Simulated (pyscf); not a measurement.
9 transition-metal steps of one kind (four-centre exchange, closed-shell): barrier in eV, from the separated reactants or the lowest minimum found. PySCF, gas phase, ωB97X-D3(BJ)/def2-SVP geometries. Functionals in def2-TZVP; the last column is ωB97M-D3(BJ)/def2-TZVP. Rows were drawn at random from the steps of this kind and element class whose saddle was verified and whose references are stable.

| step | PBE | B3LYP-D3(BJ) | r²SCAN | ωB97M-D3(BJ) |
|---|---|---|---|---|
| H₃C–Zn–SH + H₂S -> CH₄ + HS–Zn–SH | 0.64 | 0.80 | 0.59 | 0.86 |
| ZnH₂ + HF → F–ZnH + H₂ | 0.16 | 0.30 | 0.13 | 0.34 |
| O=Cr(=O)(OH)–OH + HF -> O=Cr(=O)(OH)–F + H₂O | ___ | 0.34 | 0.19 | 0.35 |
| H₃C–Zn–CH₃ + H₂O → CH₄ + H₃C–Zn–OH | ___ | 1.83 | 1.66 | 1.81 |
| H₃C–ZnH + HF -> CH₄ + F–ZnH | 0.21 | 0.35 | 0.15 | 0.35 |
| H₃C–CH₂–ZnH + HF -> H₃C–CH₂–Zn–F + H₂ | 0.13 | 0.26 | 0.11 | 0.31 |
| H₂S + HS–ZnH → HS–Zn–SH + H₂ | 0.48 | 0.66 | 0.47 | 0.77 |
| F–Ti(F)(F)–F + Cl–B(Cl)–Cl -> F–B(Cl)–Cl + F–Ti(F)(F)–Cl | 0.32 | 0.18 | 0.16 | 0.17 |
| H₃C–F + ZnH₂ → CH₄ + F–ZnH | 1.81 | 2.00 | 1.86 | 2.12 |

**Question.** Fill in the missing entries.

**Answer.** 
- O=Cr(=O)(OH)–OH + HF -> O=Cr(=O)(OH)–F + H₂O, PBE: 0.22
- H₃C–Zn–CH₃ + H₂O → CH₄ + H₃C–Zn–OH, PBE: 1.74

Differences from the last column (eV): PBE: mean -0.15, median -0.19, mean size 0.19, lower in 8 of 9; B3LYP-D3(BJ): mean -0.04, median -0.05, mean size 0.05, lower in 6 of 9; r²SCAN: mean -0.20, median -0.21, mean size 0.20, lower in 9 of 9. PBE is closest for row 4 (0.07 eV apart) and farthest for row 9 (0.31 eV). PBE, r²SCAN and M06-2X carry no added dispersion term. The last column is a level with limits of its own. Each barrier is that of the saddle found, and a lower path may exist. This is likeliest for row 4 (water on dimethylzinc), whose barrier is far above those of the like methane eliminations with HF and H₂S. Elements up to Kr have no core potential and no relativistic terms here.
